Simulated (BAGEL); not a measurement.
**C3H4ClF (SMILES C/C=C(\F)Cl) at B3LYP/6-31G(d) (density fitting with qzvpp-jkfit, spherical functions)**

Aim: the energy change on altering one bond length of C3H4ClF at B3LYP/6-31G* (density fitting with qzvpp-jkfit, spherical functions), from 2 runs. 

Program for the calculation: BAGEL 1.2.2.

## Step 1: The molecule

C3H4ClF: 9 atoms, total charge 0, spin state singlet. SMILES: `C/C=C(\F)Cl`. The shape is that of a GFN2-xTB optimisation.

Bond lengths: C1–C2 1.497 Å, C2–C3 1.322 Å, C3–F4 1.342 Å, C3–Cl5 1.719 Å, C1–H6 1.085 Å, C1–H7 1.089 Å, C1–H8 1.089 Å, C2–H9 1.077 Å. Some angles: C1–C2–C3 123.0°, C2–C3–F4 122.1°, C2–C3–Cl5 125.6°, F4–C3–Cl5 112.3°, C1–C2–H9 118.9°, C3–C2–H9 118.1°, C2–C1–H6 110.4°, C2–C1–H7 110.6°, C2–C1–H8 110.5°, H6–C1–H7 109.0°.

## Step 2: A single-point energy at B3LYP/6-31G(d) (density fitting with qzvpp-jkfit, spherical functions)

The input, job.json:

```json
{ "bagel": [

{
  "title": "molecule",
  "basis": "6-31gs.json",
  "df_basis": "qzvpp-jkfit",
  "angstrom": true,
  "geometry": [
    { "atom": "C", "xyz": [   -0.378600,   -1.137660,    0.096920 ] },
    { "atom": "C", "xyz": [   -0.214320,    0.320190,    0.393790 ] },
    { "atom": "C", "xyz": [    0.551400,    1.119930,   -0.328600 ] },
    { "atom": "F", "xyz": [    1.244240,    0.676980,   -1.389110 ] },
    { "atom": "Cl", "xyz": [    0.788830,    2.799320,   -0.050830 ] },
    { "atom": "H", "xyz": [   -1.026970,   -1.602160,    0.832240 ] },
    { "atom": "H", "xyz": [    0.586730,   -1.641030,    0.107100 ] },
    { "atom": "H", "xyz": [   -0.809360,   -1.279000,   -0.893070 ] },
    { "atom": "H", "xyz": [   -0.741940,    0.743440,    1.231570 ] }
  ]
},
{ "title": "ks", "xc_func": "b3lyp" },
{ "title": "print", "file": "orbitals.molden", "orbitals": true }

]}
```

The basis set 6-31G* is read from a file made from the Basis Set Exchange's data (not shown).

The run is started by

```console
$ BAGEL_NUM_THREADS=1 BAGEL job.json > job.out
```

What it wrote:

```text
* using 1 threads per process

  ===============================================================
  ===============================================================

  *** Geometry ***

  { "atom" : "C", "xyz" : [     -0.715450,     -2.149866,      0.183152 ] },
  { "atom" : "C", "xyz" : [     -0.405006,      0.605071,      0.744155 ] },
  { "atom" : "C", "xyz" : [      1.041995,      2.116361,     -0.620964 ] },
  { "atom" : "F", "xyz" : [      2.351273,      1.279307,     -2.625037 ] },
  { "atom" : "Cl", "xyz" : [      1.490673,      5.289948,     -0.096055 ] },
  { "atom" : "H", "xyz" : [     -1.940692,     -3.027644,      1.572706 ] },
  { "atom" : "H", "xyz" : [      1.108759,     -3.101097,      0.202390 ] },
  { "atom" : "H", "xyz" : [     -1.529469,     -2.416960,     -1.687658 ] },
  { "atom" : "H", "xyz" : [     -1.402063,      1.404898,      2.327330 ] },

  Number of auxiliary basis functions:      502

  Since a DF basis is specified, we compute 2- and 3-index integrals:
    o Being stored without compression. Storage requirement is 0.027 GB

  Number of basis functions:       82
  Number of electrons      :       48

    * METHOD: MOLECULE                             0.23

  *** Kohn-Sham DFT ***

    * Removing 17227 points whose weight is below 1.00e-10
    * Grid points: 116927

  === Nuclear Repulsion ===
   213.4555838081

       - DIIS with orbital gradients will be used.

  === KS iteration (b3lyp / 6-31gs.json) ===
      0       -624.13505998          0.12671843           0.33
      1       -552.83868738          0.19259719           0.33
      2       -572.52397378          0.18828379           0.32
      3       -654.53713540          0.14738929           0.31
      4       -671.69235586          0.07783326           0.31
      5       -675.90682430          0.03938627           0.38
      6       -676.51225036          0.02003850           0.32
      7       -676.67117390          0.01004414           0.31
      8       -676.71180602          0.00505698           0.31
      9       -676.72428965          0.00121974           0.35
     10       -676.72516191          0.00027812           0.32
     11       -676.72520161          0.00010816           0.32
     12       -676.72520686          0.00001612           0.32
     13       -676.72520698          0.00000408           0.33
     14       -676.72520698          0.00000235           0.34
     15       -676.72520699          0.00000161           0.33
     16       -676.72520699          0.00000021           0.33
     17       -676.72520699          0.00000007           0.33
     18       -676.72520699          0.00000002           0.33
     19       -676.72520699          0.00000001           0.33
    * SCF iteration converged.

    * Permanent dipole moment:
           (    0.360571,     0.449193,    -0.312257) a.u.

    * METHOD: KS                                   7.14

    * METHOD: PRINT                                0.01

  ===============================================================
```

Wall time 7.8 s (1 thread of Arm Neoverse V2, shared host); peak memory 0.46 GiB.

## Step 3: The distorted shape, same level

The input, input.json:

```json
{ "bagel": [

{
  "title": "molecule",
  "basis": "6-31gs.json",
  "df_basis": "qzvpp-jkfit",
  "angstrom": "true",
  "geometry": [
    { "atom": "C", "xyz": [       0.138317,      -0.968050,       1.284920 ] },
    { "atom": "C", "xyz": [       0.302597,       0.489800,       1.581790 ] },
    { "atom": "C", "xyz": [       1.068317,       1.289540,       0.859400 ] },
    { "atom": "F", "xyz": [       1.761157,       0.846590,      -0.201110 ] },
    { "atom": "Cl", "xyz": [       1.305747,       2.968930,       1.137170 ] },
    { "atom": "H", "xyz": [      -0.510053,      -1.432550,       2.020240 ] },
    { "atom": "H", "xyz": [       1.103647,      -1.471420,       1.295100 ] },
    { "atom": "H", "xyz": [      -0.809360,      -1.279000,      -0.893070 ] },
    { "atom": "H", "xyz": [      -0.225023,       0.913050,       2.419570 ] }
  ]
},

{ "title": "ks", "xc_func": "b3lyp" },

{ "title": "print", "file": "orbitals.molden", "orbitals": "true" }

]}
```

The basis set 6-31G* is read from a file made from the Basis Set Exchange's data (not shown).

The run is started by

```console
$ BAGEL_NUM_THREADS=1 BAGEL input.json > input.out
```

What it wrote:

```text
* using 1 threads per process

  ===============================================================
  ===============================================================

  *** Geometry ***

  { "atom" : "C", "xyz" : [      0.261381,     -1.829349,      2.428147 ] },
  { "atom" : "C", "xyz" : [      0.571825,      0.925588,      2.989150 ] },
  { "atom" : "C", "xyz" : [      2.018827,      2.436877,      1.624031 ] },
  { "atom" : "F", "xyz" : [      3.328104,      1.599823,     -0.380043 ] },
  { "atom" : "Cl", "xyz" : [      2.467504,      5.610465,      2.148940 ] },
  { "atom" : "H", "xyz" : [     -0.963860,     -2.707127,      3.817700 ] },
  { "atom" : "H", "xyz" : [      2.085591,     -2.780581,      2.447384 ] },
  { "atom" : "H", "xyz" : [     -1.529469,     -2.416960,     -1.687658 ] },
  { "atom" : "H", "xyz" : [     -0.425232,      1.725414,      4.572325 ] },

  Number of auxiliary basis functions:      502

  Since a DF basis is specified, we compute 2- and 3-index integrals:
    o Being stored without compression. Storage requirement is 0.027 GB

  Number of basis functions:       82
  Number of electrons      :       48

    * METHOD: MOLECULE                             0.23

  *** Kohn-Sham DFT ***

    * Removing 16083 points whose weight is below 1.00e-10
    * Grid points: 118071

  === Nuclear Repulsion ===
   210.2888518405

       - DIIS with orbital gradients will be used.

  === KS iteration (b3lyp / 6-31gs.json) ===
      0       -623.87745829          0.14055368           0.37
      1       -559.37780393          0.21500165           0.40
      2       -577.05129299          0.16247970           0.35
      3       -648.82508792          0.12874342           0.33
      4       -668.27295327          0.10648118           0.33
      5       -675.78558881          0.03259151           0.39
      6       -676.17898823          0.02192961           0.33
      7       -676.19758086          0.02130181           0.35
      8       -676.55033986          0.00393102           0.34
      9       -676.53577397          0.00510648           0.33
     10       -676.55814346          0.00120399           0.34
     11       -676.55900002          0.00065046           0.34
     12       -676.55915905          0.00027036           0.34
     13       -676.55919962          0.00011754           0.35
     14       -676.55921290          0.00006049           0.34
     15       -676.55921247          0.00005967           0.34
     16       -676.55921472          0.00001084           0.34
     17       -676.55921479          0.00000269           0.33
     18       -676.55921479          0.00000348           0.34
     19       -676.55921479          0.00000042           0.34
     20       -676.55921479          0.00000039           0.34
     21       -676.55921479          0.00000011           0.33
     22       -676.55921479          0.00000014           0.36
     23       -676.55921479          0.00000008           0.33
     24       -676.55921479          0.00000001           0.34
    * SCF iteration converged.

    * Permanent dipole moment:
           (   -0.083466,    -0.091277,    -0.886816) a.u.

    * METHOD: KS                                   9.18

    * METHOD: PRINT                                0.01

  ===============================================================
```

Run time: 9.9 s. Hardware: 1 thread of Arm Neoverse V2, shared host; peak memory 0.47 GiB.

## Step 4: Outcome

Level: B3LYP/6-31G* (density fitting with qzvpp-jkfit, spherical functions).

| quantity | value |
| --- | --- |
| first shape: total energy | -676.72521 Eh |
| first shape: dipole moment | 1.67 D |
| first shape: HOMO energy | -6.70 eV |
| first shape: LUMO energy | 0.32 eV |
| first shape: HOMO–LUMO gap | 7.02 eV |
| distorted shape: total energy | -676.55921 Eh |
| distorted shape: dipole moment | 2.28 D |
| distorted shape: HOMO energy | -6.27 eV |
| distorted shape: LUMO energy | -3.07 eV |
| distorted shape: HOMO–LUMO gap | 3.20 eV |
| energy change with the C1–H8 bond stretched from 1.089 to 2.396 Å | 4.517 eV |

**Reading.** One bond (distorted shape) is far stretched, which a spin-restricted single reference describes badly; a broken-symmetry solution may lie lower. With the C1–H8 bond stretched from 1.089 to 2.396 Å the energy rises by 4.52 eV (436 kJ/mol). The first shape isn't relaxed at this level, so the change isn't measured from a minimum. A restricted reference can't describe the breaking bond well at this length.
